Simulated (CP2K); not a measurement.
# A workflow on C4H4N2 (pyrazine)

Wanted: energy and forces (singlet C4H4N2, SVWN5/DZVP-MOLOPT-SR-GTH), then energy and gradient (doublet [C4H4N2]+, USVWN5/DZVP-MOLOPT-SR-GTH), then energy and gradient (singlet C4H4N2, SVWN5/DZVP-MOLOPT-SR-GTH), then energy and gradient (doublet [C4H4N2]+, USVWN5/DZVP-MOLOPT-SR-GTH), then energy and gradient (singlet C4H4N2, SVWN5/DZVP-MOLOPT-SR-GTH), then energy and forces (doublet [C4H4N2]+, USVWN5/DZVP-MOLOPT-SR-GTH) of C4H4N2. The setting varied is the SCF convergence threshold. 

The results are computed with CP2K 2026.2.

6 further runs of the same task are left out: 6 set aside as unsound or not needed.

### Step 1. Starting point

C4H4N2: 10 atoms, total charge 0, spin state singlet. As SMILES, `c1cnccn1`. The coordinates come from a PBE0-D4/def2-TZVP relaxation.

Bond lengths: C1–C2 1.388 Å, C2–N3 1.327 Å, N3–C4 1.327 Å, C4–C5 1.388 Å, C1–N6 1.327 Å, C5–N6 1.327 Å, C1–H7 1.086 Å, C2–H8 1.086 Å, C4–H9 1.086 Å, C5–H10 1.086 Å. Some angles: C1–C2–N3 122.0°, C2–C1–N6 122.0°, C2–N3–C4 116.1°, N3–C4–C5 122.0°, C4–C5–N6 122.0°, C1–N6–C5 116.1°, C1–C2–H8 120.8°, N3–C2–H8 117.2°, C2–C1–H7 120.8°, N6–C1–H7 117.2°. A long bond or contact: C2–C5 2.645 Å.

### Step 2. Energy and gradient at SVWN5/DZVP-MOLOPT-SR-GTH (core potential) (run 1)

qs.inp

```
&GLOBAL
  PROJECT qs
  RUN_TYPE ENERGY_FORCE
  PRINT_LEVEL MEDIUM
&END

&FORCE_EVAL
  METHOD Quickstep
  &DFT
    BASIS_SET_FILE_NAME BASIS_MOLOPT
    POTENTIAL_FILE_NAME GTH_POTENTIALS
    CHARGE 0
    MULTIPLICITY 1
    &QS
      METHOD GPW
      EPS_DEFAULT 1.0E-10
    &END
    &MGRID
      CUTOFF 400
      REL_CUTOFF 50
      NGRIDS 4
    &END
    &POISSON
      PERIODIC NONE
      POISSON_SOLVER MULTIPOLE
    &END
    &SCF
      SCF_GUESS ATOMIC
      EPS_SCF 1.0E-05
      MAX_SCF 80
      ADDED_MOS 3
      &DIAGONALIZATION
        ALGORITHM STANDARD
      &END
      &MIXING
        METHOD DIRECT_P_MIXING
        ALPHA 0.4
      &END
    &END
    &XC
      &XC_FUNCTIONAL
        &LDA_X
        &END
        &LDA_C_VWN
        &END
      &END
    &END
    &PRINT
      &MOMENTS
        PERIODIC F
        REFERENCE COM
        MAX_MOMENT 1
      &END
      &MO ON
        ENERGIES T
        OCCUPATION_NUMBERS T
        NDIGITS 6
        &EACH
          QS_SCF 0
        &END
        ADD_LAST NUMERIC
      &END
      &HIRSHFELD OFF
      &END
    &END
  &END
  &SUBSYS
    &CELL
      ABC [angstrom] 9 11.4 9.9
      PERIODIC NONE
    &END
    &COORD
      UNIT bohr
      C      0.9006435    -1.7908934    -1.5121588
      C     -0.9422174    -2.2999857     0.2845928
      N     -1.8379476    -0.5217534     1.8079010
      C     -0.8692740     1.7716182     1.5131037
      C      0.9735869     2.2807105    -0.2834589
      N      1.8695061     0.5024782    -1.8067671
      H      1.6089128    -3.2741395    -2.7414257
      H     -1.7109580    -4.1914125     0.4954862
      H     -1.5775434     3.2548643     2.7423706
      H      1.7423275     4.1721373    -0.4945413
    &END
    &TOPOLOGY
      &CENTER_COORDINATES
      &END
    &END
    &KIND C
      BASIS_SET DZVP-MOLOPT-SR-GTH-q4
      POTENTIAL GTH-PADE-q4
    &END
    &KIND N
      BASIS_SET DZVP-MOLOPT-SR-GTH-q5
      POTENTIAL GTH-PADE-q5
    &END
    &KIND H
      BASIS_SET DZVP-MOLOPT-SR-GTH-q1
      POTENTIAL GTH-PADE-q1
    &END
  &END
  &PRINT
    &FORCES ON
    &END
  &END
&END
```

Command:

```console
OMP_NUM_THREADS=2 cp2k.psmp -i qs.inp -o qs.out
```

Standard output, cut to the lines that bear on the results:

```text
CP2K| version string:                                       CP2K version 2026.2
[...]
 GLOBAL| Method name                                                        CP2K
[...]
 GLOBAL| Run type                                                   ENERGY_FORCE
[...]
 DFT| Spin restricted Kohn-Sham (RKS) calculation                            RKS
 DFT| Multiplicity                                                             1
[...]
 DFT| Charge                                                                   0
[...]
 FUNCTIONAL| LDA_X:
[...]
 FUNCTIONAL| LDA_C_VWN:
[...]
 QS| Method:                                                                 GPW
[...]
 QS| Density cutoff [a.u.]:                                                200.0
[...]
 QS| Relative density cutoff [a.u.]:                                        25.0
[...]
                             - Atoms:                                         10
[...]
                             - Spherical basis functions:                     98
[...]
 Number of electrons:                                                         30
[...]
     1 P_Mix/Diag. 0.40E+00    0.6     0.94387298       -44.2176530677 -4.42E+01
[...]
    11 DIIS/Diag.  0.77E-05    0.7     0.00000473       -44.9886189299 -1.19E-09
  *** SCF run converged in    11 steps ***
[...]
  Overlap energy of the core charge distribution:               0.00000486802237
  Self energy of the core charge distribution:               -106.17296813427399
  Core Hamiltonian energy:                                     32.90459384085366
  Hartree energy:                                              41.50352105043413
  Exchange-correlation energy:                                -13.22377055493939
  Total energy:                                               -44.98861892990322
[...]
  Dipole moment [Debye]
    X= -0.1800090E-03 Y= -0.1046349E-03 Z= -0.1363229E-03  Total=      0.0002489
  Decoupling Energy:                                               0.0000162639
 ENERGY| Total FORCE_EVAL ( QS ) energy [hartree]            -44.988618930041063
 FORCES| Atomic forces [hartree/bohr]
 FORCES|   Atom     x               y               z               |f|
 FORCES|      1 -3.77156073E-03 -4.22885005E-04  3.86345851E-03   5.41570066E-03
 FORCES|      2  3.82466818E-03  1.74716769E-03 -3.46012647E-03   5.44547122E-03
 FORCES|      3 -2.11635521E-03 -5.90608874E-04  2.17589056E-03   3.09229332E-03
 FORCES|      4  3.76410168E-03  4.46541933E-04 -3.82177239E-03   5.38273215E-03
 FORCES|      5 -3.77771347E-03 -1.74503941E-03  3.39834675E-03   5.37261969E-03
 FORCES|      6  2.08417300E-03  5.68076169E-04 -2.16477514E-03   3.05822481E-03
 FORCES|      7  1.43108191E-03 -3.20358898E-03 -2.59566295E-03   4.36445230E-03
 FORCES|      8 -1.59077433E-03 -4.02547786E-03  3.46141349E-04   4.34221704E-03
 FORCES|      9 -1.43338215E-03  3.20502146E-03  2.59490242E-03   4.36580640E-03
 FORCES|     10  1.58570042E-03  4.02096268E-03 -3.35582999E-04   4.33534343E-03
 FORCES| Sum    -6.07105032E-08  1.69811832E-07  8.19647756E-07
 FORCES| Total atomic force                                       8.39252208E-07
[...]
```

It took 10 s on 2 threads of AMD EPYC 9R14 (Zen 4), shared host; peak memory 0.86 GiB.

### Step 3. The doublet cation: energy and gradient at USVWN5/DZVP-MOLOPT-SR-GTH (core potential) (run 2)

job.inp

```
&GLOBAL
  PROJECT job
  RUN_TYPE ENERGY_FORCE
  PRINT_LEVEL MEDIUM
&END GLOBAL

&FORCE_EVAL
  METHOD QUICKSTEP
  &DFT
    BASIS_SET_FILE_NAME BASIS_MOLOPT
    POTENTIAL_FILE_NAME GTH_POTENTIALS
    CHARGE 1
    MULTIPLICITY 2
    LSD T
    &QS
      METHOD GPW
      EPS_DEFAULT 1.0E-10
    &END QS
    &MGRID
      CUTOFF 400
      REL_CUTOFF 50
      NGRIDS 4
    &END MGRID
    &POISSON
      PERIODIC NONE
      POISSON_SOLVER MULTIPOLE
    &END POISSON
    &SCF
      SCF_GUESS ATOMIC
      EPS_SCF 1.0E-05
      MAX_SCF 100
      ADDED_MOS 3
      &DIAGONALIZATION
        ALGORITHM STANDARD
      &END DIAGONALIZATION
      &MIXING
        METHOD BROYDEN_MIXING
        ALPHA 0.4
        NBUFFER 4
      &END MIXING
    &END SCF
    &XC
      &XC_FUNCTIONAL
        &LDA_X
        &END LDA_X
        &LDA_C_VWN
        &END LDA_C_VWN
      &END XC_FUNCTIONAL
    &END XC
    &PRINT
      &MOMENTS
        PERIODIC F
        REFERENCE COM
        MAX_MOMENT 1
      &END MOMENTS
      &MO ON
        ENERGIES T
        OCCUPATION_NUMBERS T
        NDIGITS 6
        &EACH
          QS_SCF 0
        &END EACH
        ADD_LAST NUMERIC
      &END MO
      &HIRSHFELD OFF
      &END HIRSHFELD
    &END PRINT
  &END DFT
  &SUBSYS
    &CELL
      ABC [angstrom] 9 11.4 9.9
      PERIODIC NONE
    &END CELL
    &COORD
      UNIT bohr
      C      0.9006435    -1.7908934    -1.5121588
      C     -0.9422174    -2.2999857     0.2845928
      N     -1.8379476    -0.5217534     1.8079010
      C     -0.8692740     1.7716182     1.5131037
      C      0.9735869     2.2807105    -0.2834589
      N      1.8695061     0.5024782    -1.8067671
      H      1.6089128    -3.2741395    -2.7414257
      H     -1.7109580    -4.1914125     0.4954862
      H     -1.5775434     3.2548643     2.7423706
      H      1.7423275     4.1721373    -0.4945413
    &END COORD
    &TOPOLOGY
      &CENTER_COORDINATES
      &END CENTER_COORDINATES
    &END TOPOLOGY
    &KIND C
      BASIS_SET DZVP-MOLOPT-SR-GTH-q4
      POTENTIAL GTH-PADE-q4
    &END KIND
    &KIND N
      BASIS_SET DZVP-MOLOPT-SR-GTH-q5
      POTENTIAL GTH-PADE-q5
    &END KIND
    &KIND H
      BASIS_SET DZVP-MOLOPT-SR-GTH-q1
      POTENTIAL GTH-PADE-q1
    &END KIND
  &END SUBSYS
  &PRINT
    &FORCES ON
    &END FORCES
  &END PRINT
&END FORCE_EVAL
```

Command:

```console
OMP_NUM_THREADS=2 cp2k.psmp -i job.inp > job.out 2>&1
```

Standard output, cut to the lines that bear on the results:

```text
CP2K| version string:                                       CP2K version 2026.2
[...]
 GLOBAL| Method name                                                        CP2K
[...]
 GLOBAL| Run type                                                   ENERGY_FORCE
[...]
 DFT| Spin unrestricted (spin-polarized) Kohn-Sham calculation               UKS
 DFT| Multiplicity                                                             2
[...]
 DFT| Charge                                                                   1
[...]
 FUNCTIONAL| LDA_X:
[...]
 FUNCTIONAL| LDA_C_VWN:
[...]
 QS| Method:                                                                 GPW
[...]
 QS| Density cutoff [a.u.]:                                                200.0
[...]
 QS| Relative density cutoff [a.u.]:                                        25.0
[...]
                             - Atoms:                                         10
[...]
                             - Spherical basis functions:                     98
[...]
 Number of electrons:                                                         15
[...]
     1 NoMix/Diag. 0.40E+00    0.8     0.43405136       -43.5527505485 -4.36E+01
[...]
    18 Broy./Diag. 0.40E+00    1.5     0.00000942       -44.6539528699  3.21E-05
  *** SCF run converged in    18 steps ***
[...]
  Overlap energy of the core charge distribution:               0.00000486802237
  Self energy of the core charge distribution:               -106.17296813427399
  Core Hamiltonian energy:                                     32.43640188201098
  Hartree energy:                                              41.92137739979826
  Exchange-correlation energy:                                -12.83876888546622
  Total energy:                                               -44.65395286990861
[...]
  Ideal and single determinant S**2 :                    0.750000       0.751948
[...]
  Dipole moment [Debye]
    X= -0.3304155E-03 Y= -0.2073630E-03 Z=  0.4660768E-04  Total=      0.0003929
  Decoupling Energy:                                               0.0890491849
 ENERGY| Total FORCE_EVAL ( QS ) energy [hartree]            -44.653857882039574
[...]
```

Wall time 32 s (2 threads of AMD EPYC 9R14 (Zen 4), shared host); peak memory 1.7 GiB.

Run 3 isn't shown in full; the table further down has it.

### Step 4. The doublet cation: energy and forces at USVWN5/DZVP-MOLOPT-SR-GTH (core potential) (run 4)

mol.inp

```
&GLOBAL
  PROJECT mol
  RUN_TYPE ENERGY_FORCE
  PRINT_LEVEL MEDIUM
&END GLOBAL
&FORCE_EVAL
  METHOD QS
  &DFT
    BASIS_SET_FILE_NAME BASIS_MOLOPT
    POTENTIAL_FILE_NAME GTH_POTENTIALS
    CHARGE 1
    MULTIPLICITY 2
    UNRESTRICTED_KOHN_SHAM T
    &QS
      METHOD GPW
      EPS_DEFAULT 1.0E-10
    &END QS
    &MGRID
      CUTOFF 400
      REL_CUTOFF 50
      NGRIDS 4
    &END MGRID
    &POISSON
      PERIODIC NONE
      POISSON_SOLVER MULTIPOLE
    &END POISSON
    &SCF
      SCF_GUESS ATOMIC
      EPS_SCF 1.0E-06
      MAX_SCF 100
      ADDED_MOS 3
      &DIAGONALIZATION
        ALGORITHM STANDARD
      &END DIAGONALIZATION
      &MIXING
        METHOD BROYDEN_MIXING
        ALPHA 0.4
        NBUFFER 4
      &END MIXING
    &END SCF
    # exchange and correlation
    &XC
      &XC_FUNCTIONAL
        &LDA_X
        &END LDA_X
        &LDA_C_VWN
        &END LDA_C_VWN
      &END XC_FUNCTIONAL
    &END XC
    # extra output
    &PRINT
      &MOMENTS
        PERIODIC F
        REFERENCE COM
        MAX_MOMENT 1
      &END MOMENTS
      &MO ON
        ENERGIES T
        OCCUPATION_NUMBERS T
        NDIGITS 6
        &EACH
          QS_SCF 0
        &END EACH
        ADD_LAST NUMERIC
      &END MO
      &HIRSHFELD OFF
      &END HIRSHFELD
    &END PRINT
  &END DFT
  &SUBSYS
    # vacuum box
    &CELL
      ABC 9 11.4 9.9
      PERIODIC NONE
    &END CELL
    &COORD
      UNIT bohr
      C      0.9006435    -1.7908934    -1.5121588
      C     -0.9422174    -2.2999857     0.2845928
      N     -1.8379476    -0.5217534     1.8079010
      C     -0.8692740     1.7716182     1.5131037
      C      0.9735869     2.2807105    -0.2834589
      N      1.8695061     0.5024782    -1.8067671
      H      1.6089128    -3.2741395    -2.7414257
      H     -1.7109580    -4.1914125     0.4954862
      H     -1.5775434     3.2548643     2.7423706
      H      1.7423275     4.1721373    -0.4945413
    &END COORD
    &TOPOLOGY
      &CENTER_COORDINATES
      &END CENTER_COORDINATES
    &END TOPOLOGY
    &KIND C
      BASIS_SET DZVP-MOLOPT-SR-GTH-q4
      POTENTIAL GTH-PADE-q4
    &END KIND
    &KIND N
      BASIS_SET DZVP-MOLOPT-SR-GTH-q5
      POTENTIAL GTH-PADE-q5
    &END KIND
    &KIND H
      BASIS_SET DZVP-MOLOPT-SR-GTH-q1
      POTENTIAL GTH-PADE-q1
    &END KIND
  &END SUBSYS
  &PRINT
    &FORCES ON
    &END FORCES
  &END PRINT
&END FORCE_EVAL
```

Command:

```console
OMP_NUM_THREADS=2 cp2k.psmp -i mol.inp -o mol.out
```

Standard output, cut to the lines that bear on the results:

```text
CP2K| version string:                                       CP2K version 2026.2
[...]
 GLOBAL| Method name                                                        CP2K
[...]
 GLOBAL| Run type                                                   ENERGY_FORCE
[...]
 DFT| Spin unrestricted (spin-polarized) Kohn-Sham calculation               UKS
 DFT| Multiplicity                                                             2
[...]
 DFT| Charge                                                                   1
[...]
 FUNCTIONAL| LDA_X:
[...]
 FUNCTIONAL| LDA_C_VWN:
[...]
 QS| Method:                                                                 GPW
[...]
 QS| Density cutoff [a.u.]:                                                200.0
[...]
 QS| Relative density cutoff [a.u.]:                                        25.0
[...]
                             - Atoms:                                         10
[...]
                             - Spherical basis functions:                     98
[...]
 Number of electrons:                                                         15
[...]
     1 NoMix/Diag. 0.40E+00    0.8     0.43405136       -43.5527505485 -4.36E+01
[...]
    39 Broy./Diag. 0.40E+00    1.5     0.00000057       -44.6538598092  4.09E-07
  *** SCF run converged in    39 steps ***
[...]
  Overlap energy of the core charge distribution:               0.00000486802237
  Self energy of the core charge distribution:               -106.17296813427399
  Core Hamiltonian energy:                                     32.43647919540211
  Hartree energy:                                              41.92135990951808
  Exchange-correlation energy:                                -12.83873564789535
  Total energy:                                               -44.65385980922679
[...]
  Ideal and single determinant S**2 :                    0.750000       0.751948
[...]
  Dipole moment [Debye]
    X= -0.4413694E-03 Y= -0.2353588E-03 Z=  0.1484608E-03  Total=      0.0005218
  Decoupling Energy:                                               0.0890490914
 ENERGY| Total FORCE_EVAL ( QS ) energy [hartree]            -44.653857882231975
[...]
```

It took 61 s on 2 threads of AMD EPYC 9R14 (Zen 4), shared host; peak memory 1.7 GiB.

Run 5 isn't shown in full; the table further down has it.

(Part 1 of 2 ends here.)
